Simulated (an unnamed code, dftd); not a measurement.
Reaction: C2H5O+ (SMILES [OH+]1CC1) → C2H5O+ (SMILES CC=[OH+])
Each species at its own B3LYP-D3(BJ)/def2-TZVP minimum (unnamed code), one conformer.

Property: isomerisation energy (enthalpy at 298 K, B3LYP-D3(BJ) rigid-rotor harmonic-oscillator terms), in kcal/mol. Radicals and triplets start from unrestricted determinants; spin-orbit coupling is neglected. Cores are frozen in correlated methods. Rows without X2C or -DK are non-relativistic. CBS(X,Y): correlation extrapolated as X^-3, Hartree-Fock from the larger set. A bracket is a step between two methods taken in the basis named. Functionals run without relativity, which enters their misses. Double hybrids freeze cores in their MP2 part. '+ core + X2C': CCSD(T) terms for core correlation (cc-pwCVTZ) and scalar relativity (cc-pVTZ-DK).

| level | program | isomerisation energy (kcal/mol) | difference against the last row |
|---|---|---|---|
| HF/cc-pVQZ | unnamed code | -32.4 | -5.1 |
| B3LYP-D4/def2-TZVPD | unnamed code + dftd4 | -30.1 | -2.8 |
| PBE0/def2-TZVPD | unnamed code | -28.4 | -1.1 |
| r2SCANh-D4/def2-TZVPD | unnamed code + dftd4 | -29.0 | -1.7 |
| CAM-B3LYP-D3(BJ)/def2-TZVPD | unnamed code + dftd3 | -29.6 | -2.3 |
| wB97M-V/def2-TZVPD | unnamed code | -28.4 | -1.1 |
| B2PLYP-D3(BJ)/def2-TZVPD | unnamed code + dftd3 | -29.0 | -1.7 |
| B2PLYP-D4/def2-TZVPD | unnamed code + dftd4 | -28.9 | -1.6 |
| MP2/CBS(cc-pVTZ,cc-pVQZ) | unnamed code | -26.2 | 1.1 |
| CCSD/cc-pVTZ | unnamed code | -27.4 | -0.1 |
| CCSD(T)/CBS(cc-pVTZ,cc-pVQZ) | unnamed code | -27.1 | 0.2 |
| CCSDT(Q)/cc-pVDZ | unnamed code | -29.4 | -2.1 |
| CCSD(T)/CBS(cc-pVTZ,cc-pVQZ) + [CCSDT(Q) - CCSD(T)]/cc-pVDZ + core + X2C | unnamed code | -27.3 | 0.0 |
